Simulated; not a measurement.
Program: an electronic-structure code.

input.yaml

```yaml
crystal:
  periodic: [false, false, false]
  atoms:
    - { symbol: C, position_ang: [-0.713943, -1.30911, 1.324269] }
    - { symbol: C, position_ang: [0.041443, -0.579165, 0.247974] }
    - { symbol: "N", position_ang: [1.161814, -1.28198, -0.22874] }
    - { symbol: C, position_ang: [-0.259588, 0.677712, -0.205246] }
    - { symbol: C, position_ang: [0.564386, 1.39742, -1.241937] }
    - { symbol: S, position_ang: [-1.772374, 1.481432, 0.315433] }
    - { symbol: H, position_ang: [-1.410005, -0.631967, 1.849851] }
    - { symbol: H, position_ang: [-1.30409, -2.15289, 0.903774] }
    - { symbol: H, position_ang: [0.002216, -1.740993, 2.055626] }
    - { symbol: H, position_ang: [1.069114, -2.297631, -0.140977] }
    - { symbol: H, position_ang: [1.44606, -1.03805, -1.18109] }
    - { symbol: H, position_ang: [0.124781, 1.326953, -2.262135] }
    - { symbol: H, position_ang: [0.633837, 2.480012, -1.006992] }
    - { symbol: H, position_ang: [1.605745, 1.014974, -1.281612] }
    - { symbol: H, position_ang: [-1.211298, 2.602682, 0.881302] }
basis:
  gaussian: { orbitals: cc-pVDZ }
hamiltonian:
  xc: pbe
  dispersion: d4
neb:
  order_check: false
  images: 5
  f_tol: 0.03
  max_iterations: 8
  final_atoms:
    - { symbol: C, position_ang: [-0.76544423, -1.33430936, 1.28808231] }
    - { symbol: C, position_ang: [-0.02143691, -0.61658323, 0.19494221] }
    - { symbol: "N", position_ang: [0.90701468, -1.43085384, -0.46804294] }
    - { symbol: C, position_ang: [-0.25873358, 0.67533986, -0.19653941] }
    - { symbol: C, position_ang: [0.54002024, 1.37805329, -1.2641366] }
    - { symbol: S, position_ang: [-1.72361469, 1.5289484, 0.38826918] }
    - { symbol: H, position_ang: [-1.40273464, -0.63793577, 1.85974668] }
    - { symbol: H, position_ang: [-1.40364903, -2.14222391, 0.87242474] }
    - { symbol: H, position_ang: [-0.04561715, -1.81835921, 1.98516237] }
    - { symbol: H, position_ang: [1.40244405, -2.07971518, 0.15223932] }
    - { symbol: H, position_ang: [1.56349251, -0.9318099, -1.07442454] }
    - { symbol: H, position_ang: [0.08066405, 1.28684935, -2.27344724] }
    - { symbol: H, position_ang: [0.61800267, 2.46352755, -1.0486152] }
    - { symbol: H, position_ang: [1.5807895, 0.99134476, -1.3313073] }
    - { symbol: H, position_ang: [-1.09309947, 2.61712619, 0.94514641] }
  initial_path:
    images:
      - { positions_ang: [[-0.713943, -1.30911, 1.324269], [0.041443, -0.579165, 0.247974], [1.161814, -1.28198, -0.22874], [-0.259588, 0.677712, -0.205246], [0.564386, 1.39742, -1.241937], [-1.772374, 1.481432, 0.315433], [-1.410005, -0.631967, 1.849851], [-1.30409, -2.15289, 0.903774], [0.002216, -1.740993, 2.055626], [1.069114, -2.297631, -0.140977], [1.44606, -1.03805, -1.18109], [0.124781, 1.326953, -2.262135], [0.633837, 2.480012, -1.006992], [1.605745, 1.014974, -1.281612], [-1.211298, 2.602682, 0.881302]] }
      - { positions_ang: [[-0.69946958, -1.34678873, 1.32694836], [0.03734001, -0.59329316, 0.24492406], [1.10985981, -1.31208824, -0.274704], [-0.23017949, 0.67524624, -0.17690226], [0.56046567, 1.40754104, -1.21354632], [-1.70865271, 1.51019962, 0.40949633], [-1.35621736, -0.66692483, 1.90508382], [-1.32854491, -2.12470445, 0.88832193], [-0.00061391, -1.80338484, 2.03126391], [1.10759923, -2.29562609, -0.08244743], [1.45226933, -1.0156489, -1.16892658], [0.07345799, 1.42108083, -2.18251909], [0.6904804, 2.46608447, -0.9219172], [1.55381183, 0.99187966, -1.32893679], [-1.2835083, 2.63582638, 0.57336127]] }
      - { positions_ang: [[-0.68499617, -1.38446746, 1.32962772], [0.03323703, -0.60742131, 0.24187412], [1.05790563, -1.34219648, -0.32066801], [-0.20077099, 0.67278048, -0.14855852], [0.55654534, 1.41766207, -1.18515564], [-1.64493143, 1.53896724, 0.50355966], [-1.30242971, -0.70188265, 1.96031664], [-1.35299982, -2.09651889, 0.87286985], [-0.00344382, -1.86577669, 2.00690181], [1.14608447, -2.29362118, -0.02391786], [1.45847865, -0.99324781, -1.15676317], [0.02213497, 1.51520866, -2.10290319], [0.74712379, 2.45215694, -0.8368424], [1.50187865, 0.96878533, -1.37626158], [-1.3557186, 2.66897075, 0.26542055]] }
      - { positions_ang: [[-0.67052275, -1.42214619, 1.33230708], [0.02913404, -0.62154947, 0.23882418], [1.00595144, -1.37230472, -0.36663201], [-0.17136248, 0.67031472, -0.12021477], [0.552625, 1.42778311, -1.15676496], [-1.58121014, 1.56773485, 0.59762298], [-1.24864207, -0.73684048, 2.01554947], [-1.37745473, -2.06833334, 0.85741778], [-0.00627373, -1.92816853, 1.98253972], [1.1845697, -2.29161626, 0.03461172], [1.46468798, -0.97084671, -1.14459975], [-0.02918804, 1.6093365, -2.02328728], [0.80376719, 2.43822941, -0.75176761], [1.44994548, 0.94569099, -1.42358637], [-1.4279289, 2.70211513, -0.04252018]] }
      - { positions_ang: [[-0.70216324, -1.39286725, 1.31756549], [0.01227706, -0.61989406, 0.22419686], [0.97297252, -1.39182109, -0.40043565], [-0.20048618, 0.67198977, -0.14565632], [0.54842342, 1.41120651, -1.1925555], [-1.62867832, 1.55480604, 0.52783838], [-1.30000626, -0.70387224, 1.9636152], [-1.38618616, -2.09296353, 0.8624201], [-0.0193882, -1.89156543, 1.98341394], [1.25719448, -2.22098257, 0.07382092], [1.49762282, -0.95783444, -1.12120801], [0.00742932, 1.50184078, -2.10667393], [0.74184568, 2.44666213, -0.85071681], [1.49356015, 0.96090891, -1.39282668], [-1.31631909, 2.67378548, 0.28670202]] }
      - { positions_ang: [[-0.73380373, -1.3635883, 1.3028239], [-0.00457993, -0.61823864, 0.20956953], [0.9399936, -1.41133747, -0.43423929], [-0.22960988, 0.67366481, -0.17109787], [0.54422183, 1.3946299, -1.22834605], [-1.6761465, 1.54187722, 0.45805378], [-1.35137045, -0.670904, 1.91168094], [-1.3949176, -2.11759372, 0.86742242], [-0.03250268, -1.85496232, 1.98428816], [1.32981926, -2.15034888, 0.11303012], [1.53055767, -0.94482217, -1.09781628], [0.04404669, 1.39434507, -2.19006058], [0.67992418, 2.45509484, -0.949666], [1.53717483, 0.97612684, -1.36206699], [-1.20470928, 2.64545583, 0.61592421]] }
      - { positions_ang: [[-0.76544423, -1.33430936, 1.28808231], [-0.02143691, -0.61658323, 0.19494221], [0.90701468, -1.43085384, -0.46804294], [-0.25873358, 0.67533986, -0.19653941], [0.54002024, 1.37805329, -1.2641366], [-1.72361469, 1.5289484, 0.38826918], [-1.40273464, -0.63793577, 1.85974668], [-1.40364903, -2.14222391, 0.87242474], [-0.04561715, -1.81835921, 1.98516237], [1.40244405, -2.07971518, 0.15223932], [1.56349251, -0.9318099, -1.07442454], [0.08066405, 1.28684935, -2.27344724], [0.61800267, 2.46352755, -1.0486152], [1.5807895, 0.99134476, -1.3313073], [-1.09309947, 2.61712619, 0.94514641]] }
  spring: -5.0
```

Run as:

```bash
$ dft run input.yaml --threads 2 --pin off --max-ram 3072MiB --backend cpu --events-out ev --progress --plain --runs-dir out
```

Q: What does the program answer?

A: The program refused the input.

```
Error: invalid value for `neb.spring`: must be finite and > 0; got -5 eV/Å²
```

Time and hardware: the PBE-D4/cc-pVDZ path search behind this (15 atoms in its input) lasted 0.03 s of wall time on 2 threads of Intel Xeon Platinum 8488C (Sapphire Rapids). The host was shared, so the time is rough. The program was a development build.
